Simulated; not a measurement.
Breaking the Li1–H2 bond in LiH (multiplicity 1 held). Energies count from the point at 1.591 Å.


R- and RO- levels are restricted; in cc, def2 and unpolarised 6-31G sets they are followed outwards from rest. Active spaces are followed from rest. Full CI gives the lowest state of the spin. Curves can end on different states.

Frozen-core correlation.

Codes used: unnamed code (Gaussian basis) for Hartree–Fock, density functionals and correlated methods. Each number belongs to the level named beside it.

Energies in kcal/mol.

```csv
R (Å),R-MP2/cc-pVDZ,R-SCS-MP2/cc-pVDZ,"FIC-NEVPT4(SD) on CASSCF(2,2)/cc-pVDZ","FIC-MRCISD on CASSCF(2,2)/cc-pVDZ",FCI/cc-pVDZ
1.273,13.0,12.9,12.9,12.8,12.8
1.432,3.0,3.0,3.0,3.0,3.0
1.591,0.0,0.0,0.0,0.0,0.0
1.750,1.1,1.1,0.9,1.0,1.0
1.909,4.6,4.6,4.2,4.3,4.3
2.147,12.2,12.2,11.1,11.3,11.3
2.386,20.8,20.7,18.8,19.1,19.1
2.784,35.1,34.9,30.8,31.3,31.2
3.181,47.8,47.4,39.9,40.5,40.5
3.659,60.2,59.4,46.4,47.0,47.1
4.295,71.6,70.0,49.8,50.4,50.5
5.090,78.3,75.1,50.8,51.5,51.6
6.363,74.0,67.0,51.1,51.7,51.8
```

Doubts at one or more of the structures used: a restricted determinant that unrestricted orbitals would lower (R-MP2/cc-pVDZ, R-SCS-MP2/cc-pVDZ).

The program is a code for electronic structure.
